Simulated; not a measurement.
The input, for the program:

```yaml
crystal:
  periodic: [false, false, false]
  atoms:
    - {symbol: Ti, position_ang: [0.000000, 0.000000, 0.000000]}
    - {symbol: H, position_ang: [1.731170, 0.013694, 0.006467]}
    - {symbol: H, position_ang: [-0.877440, 1.492400, -0.004533]}
    - {symbol: H, position_ang: [-0.853730, -1.506094, -0.001933]}
basis:
  gaussian: {orbitals: def2-TZVPP}
magnetization: {spin_polarized: true, initial_magnetization: 3}
hamiltonian: {xc: {name: PBE}}
correlation: {method: rpa, electrons: outside_noble_gas}
```

```sh
$ dft run in.yaml --threads 2 --pin off --events-out ev --progress --plain --max-ram 16896MiB --backend cuda --devices 0, --max-vram 18GiB
```

The program prints:

```
659 factors; integrals over basis functions are off by at most 1.3e-3 eV
mean field evaluation 1: about -23144.1995 eV, gradient 4.3e1 eV
mean field evaluation 2: about -23144.1902 eV, gradient 4.3e1 eV
mean field evaluation 4: about -23150.2936 eV, gradient 1.2e1 eV
mean field evaluation 8: about -23151.3415 eV, gradient 6.1e0 eV
mean field evaluation 16: about -23151.8161 eV, gradient 1.6e-1 eV
mean field evaluation 32: about -23151.8191 eV, gradient 9.8e-3 eV
mean field evaluation 64: about -23151.7029 eV, gradient 1.4e-1 eV
mean field evaluation 96: about -23151.8187 eV, gradient 1.3e-1 eV
mean field evaluation 128: about -23151.8131 eV, gradient 1.2e0 eV
mean field evaluation 160: about -23151.7734 eV, gradient 3.8e-2 eV
mean field evaluation 192: about -23151.5985 eV, gradient 4.6e-1 eV
mean field evaluation 224: about -23151.7328 eV, gradient 2.6e0 eV
mean field evaluation 256: about -23150.5889 eV, gradient 1.1e1 eV
mean field evaluation 288: about -23151.8191 eV, gradient 4.0e-2 eV
mean field evaluation 320: about -23149.4202 eV, gradient 5.1e0 eV
mean field evaluation 352: about -23151.5238 eV, gradient 2.0e0 eV
mean field -23151.81905243 eV, -850.8136573102 hartree, gradient 5.1e-8 eV, S^2 3.753408; 21 other end points of the search recorded, 0 dependent functions left out
9 core orbitals not correlated: weight in the atoms' cores, before any rotation towards them, 0.999 or more for the frozen orbitals, at most 0.000 for the correlated occupied ones
reference -23127.40908896 eV, -849.9166076984 hartree; 5, 2 occupied and 92, 95 virtual orbitals, 659 factors
Error: the energy between an occupied orbital and the lowest state that it is excited into in its spin channel is -0.1719 eV and must be positive: a state without a gap has no random-phase energy
```

The run gave no result to rely on (stopped by an error).

Ran on 2 threads of AMD EPYC 7R13 with a shared H100 80 GB, shared host: 12 s wall, 0.79 GiB peak host memory.
